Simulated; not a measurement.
Input file for the program: U-PBE/cc-pVTZ on BeH, 2S+1 = 2, a point of a bond scan (R = 3.638 Å).

Input:
```yaml
crystal:
  periodic: [false, false, false]
  atoms:
    - {symbol: Be, position_ang: [-0.00000000, -0.00000000, -0.26948438]}
    - {symbol: H, position_ang: [0.00000000, 0.00000000, 3.36855475]}
basis:
  gaussian:
    orbitals: cc-pVTZ
hamiltonian:
  xc: {name: PBE}
magnetization: {spin_polarized: true, initial_magnetization: 1}
```

Program output:

```
WARN dft: RAYON_NUM_THREADS=1 ignored (pool sized by the plan → 1); use --threads N
Functional definition: PBE
integrals: 0.00 GiB planned
222 factors; their error is unknown
mean field: 0.07 GiB planned
mean field evaluation 1: about -405.3572 eV, gradient 1.4e1 eV
mean field evaluation 2: about -396.2692 eV, gradient 1.7e1 eV
mean field evaluation 4: about -411.5332 eV, gradient 2.8e0 eV
mean field evaluation 8: about -411.6843 eV, gradient 6.0e-2 eV
mean field evaluation 16: about -411.6728 eV, gradient 7.8e-5 eV
mean field -411.67282522 eV, -15.1286972849 hartree, gradient 2.0e-5 eV, S^2 0.751775; 3 other end points of the search recorded, 0 dependent functions left out
reference -411.67285943 eV, -15.1286985423 hartree; 3, 2 occupied and 41, 42 virtual orbitals, 222 factors
Total energy: -411.67285943 eV, -15.1286985423 hartree
```

The run converged.

Cost: about 0.3 core-seconds (a rough figure).
